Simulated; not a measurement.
# C3H4N (charge +1): two geometries relaxed

Are the two ends of the shift of H5 from C1 to C2 separate minima, and which lies lower? Each is relaxed from a guess. SMILES of the start: [CH+]=C=NC.

Method: RKS revPBE-D4/6-31G.

### Step 1. The system as given

Bond lengths: C1–C2 1.242 Å, C2–N3 1.239 Å, N3–C4 1.348 Å, C1–H5 1.059 Å, C4–H6 1.110 Å, C4–H7 1.095 Å, C4–H8 1.110 Å. Angles: C1–C2–N3 170.0°, C2–C1–H5 179.8°, C2–N3–C4 136.2°, N3–C4–H6 107.1°, N3–C4–H7 118.2°, N3–C4–H8 107.1°, H6–C4–H7 112.6°, H6–C4–H8 97.0°, H7–C4–H8 112.7°.

Coordinates:

```xyz
8

C     0.8123    2.0025   -0.7455
C     0.5180    0.8762   -0.3125
N     0.4381   -0.2728    0.1438
C    -0.5527   -1.1447    0.4188
H     1.0642    2.9644   -1.1104
H    -0.2897   -2.1039   -0.0748
H    -1.5836   -0.8363    0.2155
H    -0.4066   -1.4853    1.4651
```

### Step 2. Relaxing end A

The input, input.yaml:

```yaml
crystal:
  periodic: [false, false, false]
  atoms:
    - { symbol: C, position_ang: [0.81229, 2.00255, -0.74551] }
    - { symbol: C, position_ang: [0.51799, 0.87618, -0.31252] }
    - { symbol: "N", position_ang: [0.43809, -0.27279, 0.14378] }
    - { symbol: C, position_ang: [-0.55272, -1.14467, 0.41878] }
    - { symbol: H, position_ang: [1.06422, 2.96435, -1.11041] }
    - { symbol: H, position_ang: [-0.28972, -2.10392, -0.07479] }
    - { symbol: H, position_ang: [-1.58357, -0.83634, 0.21552] }
    - { symbol: H, position_ang: [-0.40658, -1.48535, 1.46514] }
total_charge: 1
basis:
  gaussian: { orbitals: "6-31G" }
hamiltonian:
  xc: revpbe
  dispersion: d4
relax:
  f_tol: 0.02
  max_steps: 50
output:
  orbitals: {}
```

Command:

```sh
$ dft run input.yaml --threads 1 --pin off --max-ram 2048MiB --backend cpu --events-out ev --progress --plain --runs-dir out
```

The log of the run (excerpt; [...] marks lines left out):

```text
Warning: RAYON_NUM_THREADS=1 ignored (pool sized by the plan → 1); use --threads N
[...]
Functional definition: revPBE
[...]
692 factors; integrals over basis functions are off by at most 1.6e-4 eV
[...]
mean field -4651.45507587 eV, -170.9378211686 hartree, gradient 1.1e-5 eV, S^2 0.000000; 0 other end points of the search recorded, 0 dependent functions left out
[...]
reference -4651.45510412 eV, -170.9378222069 hartree; 14, 14 occupied and 30, 30 virtual orbitals, 692 factors
relax step   1: F+E_penalty+E_count = -4651.78927203 eV  Δ(F+E_penalty+E_count) = +0.000e0 eV  max|allowed force component| = 1.764e0 eV/Å  Δτ_max = 0.0000 Å  (27 SCF iters, accepted)
[...]
relax step   3: F+E_penalty+E_count = -4651.95493367 eV  Δ(F+E_penalty+E_count) = -2.472e-2 eV  max|allowed force component| = 4.412e-1 eV/Å  Δτ_max = 0.0258 Å  (27 SCF iters, accepted)
[...]
relax step   5: F+E_penalty+E_count = -4651.96956958 eV  Δ(F+E_penalty+E_count) = -4.648e-3 eV  max|allowed force component| = 6.351e-2 eV/Å  Δτ_max = 0.0326 Å  (26 SCF iters, accepted)
[...]
relax step   7: F+E_penalty+E_count = -4651.97033352 eV  Δ(F+E_penalty+E_count) = -4.647e-4 eV  max|allowed force component| = 2.381e-2 eV/Å  Δτ_max = 0.0116 Å  (26 SCF iters, accepted)
[...]
relax step   8: F+E_penalty+E_count = -4651.97067988 eV  Δ(F+E_penalty+E_count) = -3.464e-4 eV  max|allowed force component| = 2.311e-2 eV/Å  Δτ_max = 0.0217 Å  (25 SCF iters, accepted)
[...]
relax step   9: F+E_penalty+E_count = -4651.97068782 eV  Δ(F+E_penalty+E_count) = -7.941e-6 eV  max|allowed force component| = 1.738e-2 eV/Å  Δτ_max = 0.0024 Å  (23 SCF iters, accepted)
692 factors; integrals over basis functions are off by at most 1.6e-4 eV
[...]
mean field -4651.64166954 eV, -170.9446783597 hartree, gradient 1.5e-5 eV, S^2 0.000000; 1 other end points of the search recorded, 0 dependent functions left out
[...]
reference -4651.64169807 eV, -170.9446794082 hartree; 14, 14 occupied and 30, 30 virtual orbitals, 692 factors
Total energy: -4651.97071636 eV, -170.9567706071 hartree
Atom 0 at     0.848111     2.020953    -0.748179 Å, force    -0.000194    -0.002201     0.000658 eV/Å
Atom 1 at     0.573450     0.864679    -0.304113 Å, force    -0.004787    -0.017385     0.004780 eV/Å
Atom 2 at     0.548782    -0.316167     0.168261 Å, force     0.007149     0.016196    -0.001246 eV/Å
Atom 3 at    -0.562617    -1.175570     0.430125 Å, force    -0.000493     0.003426    -0.006276 eV/Å
Atom 4 at     0.964407     3.022042    -1.141903 Å, force     0.001026     0.003639    -0.001026 eV/Å
Atom 5 at    -0.346184    -2.138335    -0.094562 Å, force    -0.001344    -0.003293    -0.001220 eV/Å
Atom 6 at    -1.558846    -0.779217     0.194436 Å, force     0.000112    -0.001765     0.003836 eV/Å
Atom 7 at    -0.467103    -1.498375     1.495925 Å, force    -0.001470     0.001383     0.000495 eV/Å
Dipole moment:    -0.246830     0.219191    -0.106564 e Å
```

It took 37 s on 1 thread of Intel Xeon at 2.50GHz (Skylake/Cascade Lake), shared host; peak memory 0.12 GiB.

Step by step:

| step | energy from step 1 (eV) | largest force component (eV/Å) |
| --- | --- | --- |
| 1 | 0.0000 | 1.7636 |
| 2 | -0.1409 | 0.9535 |
| 3 | -0.1657 | 0.4412 |
| 4 | -0.1757 | 0.2980 |
| 5 | -0.1803 | 0.0635 |
| 6 | -0.1806 | 0.0354 |
| 7 | -0.1811 | 0.0238 |
| 8 | -0.1814 | 0.0231 |
| 9 | -0.1814 | 0.0174 |

Step 1 is the start.

After: Bond lengths: C1–C2 1.269 Å, C2–N3 1.272 Å, N3–C4 1.429 Å, C1–H5 1.082 Å, C4–H6 1.118 Å, C4–H7 1.098 Å, C4–H8 1.118 Å. Angles: C1–C2–N3 168.6°, C2–C1–H5 173.7°, C2–N3–C4 129.9°, N3–C4–H6 106.3°, N3–C4–H7 116.7°, N3–C4–H8 106.4°, H6–C4–H7 112.7°, H6–C4–H8 100.5°, H7–C4–H8 112.7°.

### Step 3. End point B

The second end starts from a geometry with the move made by hand.

input.yaml, as its differences from that of step 2:

```diff
@@ -7,3 +7,3 @@
     - { symbol: C, position_ang: [-0.55272, -1.14467, 0.41878] }
-    - { symbol: H, position_ang: [1.06422, 2.96435, -1.11041] }
+    - { symbol: H, position_ang: [-0.35958, 1.45428, -0.60197] }
     - { symbol: H, position_ang: [-0.28972, -2.10392, -0.07479] }
@@ -20,3 +20 @@
   max_steps: 50
-output:
-  orbitals: {}
```

Command:

```sh
$ dft run input.yaml --threads 1 --pin off --max-ram 2048MiB --backend cpu --events-out ev --progress --plain --runs-dir out
```

The log of the run (excerpt; [...] marks lines left out):

```text
Warning: RAYON_NUM_THREADS=1 ignored (pool sized by the plan → 1); use --threads N
[...]
[... 1 set-up line as earlier in the session ...]
[...]
692 factors; integrals over basis functions are off by at most 2.3e-4 eV
[...]
mean field -4648.07272629 eV, -170.8135221142 hartree, gradient 1.4e-5 eV, S^2 0.000000; 1 other end points of the search recorded, 0 dependent functions left out
[...]
reference -4648.07275132 eV, -170.8135230343 hartree; 14, 14 occupied and 30, 30 virtual orbitals, 692 factors
relax step   1: F+E_penalty+E_count = -4648.42342068 eV  Δ(F+E_penalty+E_count) = +0.000e0 eV  max|allowed force component| = 8.045e0 eV/Å  Δτ_max = 0.0000 Å  (47 SCF iters, accepted)
[...]
relax step   4: F+E_penalty+E_count = -4649.94306545 eV  Δ(F+E_penalty+E_count) = -3.020e-1 eV  max|allowed force component| = 1.663e0 eV/Å  Δτ_max = 0.1999 Å  (30 SCF iters, accepted)
[...]
relax step   7: F+E_penalty+E_count = -4651.31054873 eV  Δ(F+E_penalty+E_count) = -5.234e-1 eV  max|allowed force component| = 1.759e0 eV/Å  Δτ_max = 0.1940 Å  (33 SCF iters, accepted)
[...]
relax step  10: F+E_penalty+E_count = -4651.87955613 eV  Δ(F+E_penalty+E_count) = -1.346e-1 eV  max|allowed force component| = 5.881e-1 eV/Å  Δτ_max = 0.2000 Å  (30 SCF iters, accepted)
[...]
relax step  12: F+E_penalty+E_count = -4651.94896383 eV  Δ(F+E_penalty+E_count) = -1.568e-2 eV  max|allowed force component| = 2.347e-1 eV/Å  Δτ_max = 0.0740 Å  (26 SCF iters, accepted)
[...]
relax step  13: F+E_penalty+E_count = -4651.94405416 eV  Δ(F+E_penalty+E_count) = +4.910e-3 eV  max|allowed force component| = 7.148e-1 eV/Å  Δτ_max = 0.0347 Å  (26 SCF iters, rejected (line search))
[...]
692 factors; integrals over basis functions are off by at most 1.9e-4 eV
mean field -4651.62744743 eV, -170.9441557068 hartree, gradient 5.1e-5 eV, S^2 0.000000; 0 other end points of the search recorded, 0 dependent functions left out
[...]
reference -4651.62747589 eV, -170.9441567527 hartree; 14, 14 occupied and 30, 30 virtual orbitals, 692 factors
```

### Step 4. More of the same log: end point B relaxed

The log, continued (excerpt; [...] marks lines left out):

```text
relax step  14: F+E_penalty+E_count = -4651.95504544 eV  Δ(F+E_penalty+E_count) = -6.082e-3 eV  max|allowed force component| = 1.602e-1 eV/Å  Δτ_max = 0.0169 Å  (27 SCF iters, accepted)
[...]
relax step  16: F+E_penalty+E_count = -4651.96514292 eV  Δ(F+E_penalty+E_count) = -6.542e-3 eV  max|allowed force component| = 2.733e-1 eV/Å  Δτ_max = 0.0338 Å  (27 SCF iters, accepted)
[...]
relax step  18: F+E_penalty+E_count = -4651.96279634 eV  Δ(F+E_penalty+E_count) = +3.688e-3 eV  max|allowed force component| = 1.906e-1 eV/Å  Δτ_max = 0.0616 Å  (26 SCF iters, rejected (line search))
[...]
relax step  20: F+E_penalty+E_count = -4651.97011447 eV  Δ(F+E_penalty+E_count) = -6.311e-4 eV  max|allowed force component| = 1.019e-1 eV/Å  Δτ_max = 0.0130 Å  (27 SCF iters, accepted)
[...]
reference -4651.64161066 eV, -170.9446761957 hartree; 14, 14 occupied and 30, 30 virtual orbitals, 692 factors
Total energy: -4651.97058156 eV, -170.9567656533 hartree
Atom 0 at     0.331220     1.922111    -0.745684 Å, force    -0.005239    -0.007779     0.016381 eV/Å
Atom 1 at     0.246575     0.742815    -0.284680 Å, force     0.002612    -0.015295    -0.008146 eV/Å
Atom 2 at     0.419917    -0.426031     0.186322 Å, force    -0.006919     0.014656     0.004216 eV/Å
Atom 3 at    -0.540143    -1.427431     0.530818 Å, force     0.005840    -0.000600     0.006294 eV/Å
Atom 4 at     0.270849     2.926962    -1.142281 Å, force     0.002469     0.003453    -0.008536 eV/Å
Atom 5 at    -0.221600    -2.364181     0.012163 Å, force    -0.001666     0.002692    -0.001780 eV/Å
Atom 6 at    -1.595647    -1.180851     0.356498 Å, force     0.004641     0.003476     0.001332 eV/Å
Atom 7 at    -0.334970    -1.703454     1.595275 Å, force    -0.001737    -0.000603    -0.009762 eV/Å
Dipole moment:    -0.284536     0.184232    -0.082634 e Å
```

Run time: 77 s. Hardware: 1 thread of Intel Xeon at 2.50GHz (Skylake/Cascade Lake), shared host; peak memory 0.12 GiB.

Step by step:

| step | energy from step 1 (eV) | largest force component (eV/Å) |
| --- | --- | --- |
| 1 | 0.0000 | 8.0450 |
| 2 | -0.9155 | 3.5252 |
| 3 | -1.2176 | 1.5963 |
| 4 | -1.5196 | 1.6635 |
| 5 | -1.9008 | 2.5222 |
| 6 | -2.3637 | 2.8187 |
| 7 | -2.8871 | 1.7586 |
| 8 | -3.1167 | 1.5517 |
| 9 | -3.3216 | 1.1749 |
| 10 | -3.4561 | 0.5881 |
| 11 | -3.5099 | 0.7232 |
| 12 | -3.5255 | 0.2347 |
| 13x | -3.5206 | 0.7147 |
| 14 | -3.5316 | 0.1602 |
| 15 | -3.5352 | 0.8132 |
| 16 | -3.5417 | 0.2733 |
| 17 | -3.5431 | 0.2280 |
| 18x | -3.5394 | 0.1906 |
| 19 | -3.5461 | 0.1170 |
| 20 | -3.5467 | 0.1019 |
| 21 | -3.5470 | 0.0370 |
| 22 | -3.5471 | 0.0164 |

Step 1 is the start. 2 steps were tried and not accepted (13, 18; marked x where the table lists them).

After: Bond lengths: C1–C2 1.269 Å, C2–N3 1.272 Å, N3–C4 1.429 Å, C1–H5 1.082 Å, C4–H6 1.117 Å, C4–H7 1.098 Å, C4–H8 1.119 Å. Angles: C1–C2–N3 168.3°, C2–C1–H5 173.0°, C2–N3–C4 129.9°, N3–C4–H6 106.5°, N3–C4–H7 116.8°, N3–C4–H8 106.2°, H6–C4–H7 112.9°, H6–C4–H8 100.5°, H7–C4–H8 112.5°.

Pairs that crossed the distance rule for bonds on the way: came closer C1–H5; moved apart C2–H5.

### Step 5. What came out

| quantity | value |
| --- | --- |
| end A | 8 moves, 0.181 eV lower |
| end B | 19 moves, 3.547 eV lower |
| largest difference between the ends | 0.01 Å |
| end B relative to end A | +0.000 eV |

Both starts fell into the same minimum (no atom differs by more than 0.01 Å), so from this start no second minimum was found and no band was run; another arrangement could still be one. The basis is very small, so the numbers are rough.
